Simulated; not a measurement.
Input file:

```yaml
crystal:
  periodic: [false, false, false]
  atoms:
    - {symbol: As, position_ang: [0.466714, -0.075554, 3.302280]}
    - {symbol: As, position_ang: [0.239877, -0.312993, -5.075287]}
    - {symbol: H, position_ang: [-0.873759, 0.632139, 3.455885]}
    - {symbol: H, position_ang: [-0.157170, -1.455351, 3.455312]}
    - {symbol: H, position_ang: [0.324338, 1.211760, -5.138190]}
basis:
  gaussian: {orbitals: STO-3G}
correlation: {active_space: {window: {electrons: 3, orbitals: 3}}}
scf: {lower_state_search: off}
magnetization: {spin_polarized: true, initial_magnetization: 1}
```

```sh
$ dft run in.yaml --threads 1 --pin off --events-out ev --progress --plain --max-ram 2393MiB
```

(1) How does this run end?

## Answers

(1) Refused. The input was made wrong on purpose (active space on unrestricted orbitals), so the run isn't a sound calculation of what was asked.
```
Error: invalid value for `correlation.active_space`: it starts from restricted Hartree–Fock orbitals; set hamiltonian.xc: hf without magnetization.spin_polarized
```

Cost: the run behind this (5 atoms in its input) lasted 0.03 s of wall time on one thread of Arm Neoverse V1. The host was shared, and the program was a development build.
